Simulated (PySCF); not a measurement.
Calculation: PBE-D3(BJ)/def2-TZVP // CAM-B3LYP-D3(BJ)/def2-TZVP in PySCF. All species are isolated molecules in the gas phase. 

Reference species (SMILES): `C/C=C/C` (neutral, multiplicity 1).

- HOMO–LUMO gap: 5.53 eV
- HOMO: -5.81 eV

Changed species: `C1CCC1`.

Predict the effect on the HOMO–LUMO gap and HOMO.

the HOMO–LUMO gap rises by 2.26 eV, to 7.79 eV; the HOMO drops by 1.39 eV, to -7.20 eV.
